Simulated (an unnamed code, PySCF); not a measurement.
Species: BeCl$_{2}$ (charge 0, singlet). SMILES: [Cl][Be][Cl]
Geometry: optimised at B3LYP-D3(BJ)/def2-TZVP (unnamed code).
Unstable Hartree-Fock reference: Be atom.

Quantity: enthalpy of formation at 298 K (from the atomisation energy, B3LYP-D3(BJ)/def2-TZVP harmonic zero-point and thermal terms from PySCF, and the atoms' enthalpies of formation in the G2/97 table; no spin-orbit terms, and no core term in the frozen-core levels), in eV. Valence correlation only, unless marked. Open shells are spin-unrestricted. No spin-orbit coupling. Non-relativistic. The coupled-cluster limit lacks core correlation, which all-electron functionals hold. CBS(X,Y): correlation extrapolated as X^-3; Hartree-Fock from the larger set.

| level | program | enthalpy of formation at 298 K (eV) |
|---|---|---|
| HF/6-31G* | unnamed code | -2.23 |

Question: Predict the CCSD(T)/CBS(def2-TZVPPD,def2-QZVPPD) result (unnamed code).

Answer: -3.79 eV
